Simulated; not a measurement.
A run for the program: R-CCSD(T)/aug-cc-pVDZ on C2H3N (SMILES CC#N) with ghost functions.

Input:
```yaml
crystal:
  periodic: [false, false, false]
  atoms:
    - {symbol: C, position_ang: [-0.10657752, 1.24648874, 3.19253567]}
    - {symbol: C, position_ang: [0.70531042, 0.05945464, 2.98030236]}
    - {symbol: N, position_ang: [1.34495551, -0.87901294, 2.80358651]}
    - {symbol: H, position_ang: [0.51382760, 2.06666849, 3.55440597]}
    - {symbol: H, position_ang: [-0.57563707, 1.54459034, 2.25480776]}
    - {symbol: H, position_ang: [-0.88457378, 1.04336081, 3.92876337]}
basis:
  gaussian:
    orbitals: aug-cc-pVDZ
    ghost_atoms:
      - {symbol: N, position_ang: [-0.14951255, 0.12532483, -0.21558440]}
      - {symbol: N, position_ang: [0.21958874, -0.61510117, -0.92604463]}
magnetization: {spin_polarized: false}
correlation: {method: ccsd_t, electrons: outside_noble_gas}
scf: {lower_state_search: off}
```

The head of its log:

```
WARN dft: RAYON_NUM_THREADS=2 ignored (pool sized by the plan → 2); use --threads N
Functional definition: HF
these checks for a lower state are left out or cut short: stability, starts, cluster_reference, orbital_swaps, neighbouring_geometries, increment
integrals: 0.31 GiB planned
1212 factors; integrals over basis functions are off by at most 7.3e-4 eV
mean field: 0.32 GiB planned
mean field evaluation 1: about -3587.7162 eV, gradient 3.1e1 eV
mean field evaluation 2: about -3587.7186 eV, gradient 3.1e1 eV
mean field evaluation 4: about -3590.2964 eV, gradient 4.6e0 eV
mean field evaluation 8: about -3590.3711 eV, gradient 2.6e-4 eV
mean field -3590.37112928 eV, -131.9437053600 hartree, gradient 2.8e-6 eV, S^2 0.000000; 0 other end points of the search recorded, 0 dependent functions left out
3 core orbitals not correlated
reference -3590.37112928 eV, -131.9437053600 hartree; 8, 8 occupied and 131, 131 virtual orbitals, 1212 factors
```

Task: Give the final energy of this run.

Result: -132.4205 hartree (reference determinant -131.9437, T1 diagnostic 0.012).
